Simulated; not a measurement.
In DFT-PBE with PAW potentials, SiMo3 in the A15 (Cr3Si type) structure (Pm-3n) relaxes to a = 4.905 Å. Its formation energy from the elements is -0.32 eV/atom, with no fitted shifts.

Electronic character: metallic (no gap).

Measured, for comparison: ΔH_f (eV/atom) -0.32 [room temperature; 298 K; as given in CRC Handbook of Chemistry and Physics, Standard Thermodynamic Properties of Chemical Substances] against -0.32. The calculation is for a static lattice.

The PBE relaxation kept the symmetry of its start. The run is not spin-polarised. The references are the lowest solids computed at this level, not always the standard phases. Scalar-relativistic: spin–orbit coupling is off unless named, which matters more the heavier the elements.

Potentials: the earlier of the program's two PAW sets.
